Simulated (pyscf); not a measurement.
7 gas-phase steps of one pattern: hydrogen abstraction on the doublet surface, H–H broken and H–O formed. Structures and frequencies: ωB97X-D3(BJ)/def2-SVP in PySCF. Electronic energies in eV, from the separated reactants; ΔE‡ at ωB97M-D3(BJ)/def2-TZVP, beside the barrier at PBE/def2-TZVP on the same structures. Rows were drawn at random from the steps of this pattern with a verified saddle, stable references and no exit in the data more than 5 kcal/mol lower.

| row | step | ΔE‡(PBE) | ΔE‡ |
|---|---|---|---|
| 1 | •O–Si(=O)–OH (SMILES [O][Si](=O)O) + H₂ (SMILES [H][H]) -> O=Si(OH)–OH (SMILES O=[Si](O)O) + H• (SMILES [H]) | 0.05 | 0.28 |
| 2 | •O–Si(Cl)(Cl)–Cl (SMILES [O][Si](Cl)(Cl)Cl) + H₂ (SMILES [H][H]) → HO–Si(Cl)(Cl)–Cl (SMILES O[Si](Cl)(Cl)Cl) + H• (SMILES [H]) | -0.10 | 0.11 |
| 3 | •O–B(F)–F (SMILES [O]B(F)F) + H₂ (SMILES [H][H]) → HO–B(F)–F (SMILES OB(F)F) + H• (SMILES [H]) | -0.10 | 0.20 |
| 4 | •O–In(Cl)–Cl (SMILES [O][In]([Cl])[Cl]) + H₂ (SMILES [H][H]) -> HO–In(Cl)–Cl (SMILES [OH][In]([Cl])[Cl]) + H• (SMILES [H]) | -0.18 | 0.13 |
| 5 | [O=As(OH)–OH]• (SMILES [O][As](O)O) + H₂ (SMILES [H][H]) → HO–As(OH)–OH (SMILES O[As](O)O) + H• (SMILES [H]) | 0.28 | 0.37 |
| 6 | [O=SiH]• (SMILES O=[SiH]) + H₂ (SMILES [H][H]) → HO–SiH: (SMILES O[SiH]) [singlet] + H• (SMILES [H]) | 0.92 | 1.18 |
| 7 | [O=P(OH)–OH]•, spin mainly on P (SMILES [O]P(O)O) + H₂ (SMILES [H][H]) → HO–P(OH)–OH (SMILES OP(O)O) + H• (SMILES [H]) | 0.98 | ? |

### Question
From a straight line through the complete rows, estimate the missing barrier and say how far the line can be trusted.

### Answer
Over the 6 complete rows the means are +0.15 (ΔE‡(PBE)) and 0.38 (ΔE‡); least squares gives b = 0.96 and a = 0.24 eV, with residuals of 0.07 eV (root mean square; largest 0.14, row 5). For row 7: 0.24 + 0.96 × (+0.98) = 1.18 eV, an extrapolation. The computed barrier is 1.20 eV, 0.02 over the line. The slope rests largely on row 6, the only complete row with a high barrier; the other five lie between 0.11 and 0.37 eV, where the largest residual is a sizeable part of the spread. So the close hit for row 7 doesn't show that the line holds in general. Each barrier is that of the saddle found. Elements up to Kr have no core potential and no relativistic terms here. Elements past Kr carry the def2 core potentials, without spin-orbit coupling.
